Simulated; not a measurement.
Reaction: C3H4 (SMILES C1=CC1) → C3H3 (SMILES C1[CH]C=1, doublet) + H (doublet) (the C-H bond breaks)
Each species at its own B3LYP-D3(BJ)/def2-TZVP minimum.

Quantity: bond dissociation energy (enthalpy at 298 K, B3LYP-D3(BJ) rigid-rotor harmonic-oscillator terms), in kJ/mol. Open shells are spin-unrestricted; no spin-orbit coupling. CBS(X,Y): correlation extrapolated as X^-3, Hartree-Fock from the larger set (Q,5: extrapolated as (X+1)exp(-9√X)). A bracket is a step between two methods taken in the basis named. The functionals are non-relativistic, so their misses hold any scalar relativity. '+ core + X2C': CCSD(T) terms for core correlation (cc-pwCVTZ) and scalar relativity (cc-pVTZ-DK). Where a partner has so few electrons that a lower coupled-cluster level is exact, that level stands in.

From measured enthalpies of formation at 298 K: 100.6 kcal/mol (Active Thermochemical Tables 1.112 (ions: stationary electron), as tabulated in the package chemicals). The calculations leave out spin-orbit terms.

Question: What does PBE/def2-TZVPD give here, and how do the other levels compare?

Answer: PBE gives 399.2 kJ/mol, 21.7 kJ/mol below it. Errors of the others: r2SCAN/def2-TZVPD -25.9; PBE0/def2-TZVPD -21.3; wB97M-V/def2-TZVPD -5.4; CCSD(T)/CBS(cc-pVQZ,cc-pV5Z) + core + X2C -1.7; CCSD(T)/CBS(cc-pVQZ,cc-pV5Z) + [CCSDT(Q) - CCSD(T)]/cc-pVDZ + core + X2C -1.9 kJ/mol. Nearer than PBE: PBE0/def2-TZVPD, wB97M-V/def2-TZVPD, CCSD(T)/CBS(cc-pVQZ,cc-pV5Z) + core + X2C, CCSD(T)/CBS(cc-pVQZ,cc-pV5Z) + [CCSDT(Q) - CCSD(T)]/cc-pVDZ + core + X2C.
